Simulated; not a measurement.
The volume per atom in a series of structures.

Cell A: TaN (P-6m2), 2 atoms in the cell; this is a cell whose start was taken from, or built on, an entry of a structure database, and that this text hasn't matched to a measured one; metallic (partly filled levels) with PBE, k-point mesh 12×18×18 on the run's own vectors.
```yaml
crystal:
  lattice:
    - [0.00000, 0.00000, 2.89781]
    - [2.95000, 0.00000, 0.00000]
    - [-1.47500, 2.55478, 0.00000]
  atoms:
    - { symbol: Ta, position: [0.50000, 0.00000, 0.00000] }
    - { symbol: N, position: [0.00000, 0.66667, 0.33333] }
```

Cell B: TaN (P-62m), 6 atoms in the cell; metallic (partly filled levels) with PBE, k-point mesh 12×12×12 on the run's own vectors.
```
CELL_PARAMETERS angstrom
      0.00000     0.00000     2.92261
      5.22561     0.00000     0.00000
     -2.61281     4.52552     0.00000
ATOMIC_POSITIONS crystal
  Ta 0.00000 0.00000 0.00000
  Ta 0.50000 0.33333 0.66667
  Ta 0.50000 0.66667 0.33333
  N  0.00000 0.39254 0.00000
  N  0.00000 0.60746 0.60746
  N  0.00000 0.00000 0.39254
```

Plane-wave PAW calculations with the program, its default PAW set. Each column's cells are at rest at that level. The structures are the rest points that the relaxations reached, not proven lowest. The meshes named are those of the closing points.

Values (Å³):

| system | PBE | r2SCAN (own geometry) |
|---|---|---|
| A | 10.92 | 10.77 |
| B | 11.52 | 11.36 |

With PBE the value of B exceeds that of A by 0.6 Å³. With r2SCAN (own geometry) the value of B exceeds that of A by 0.59 Å³.
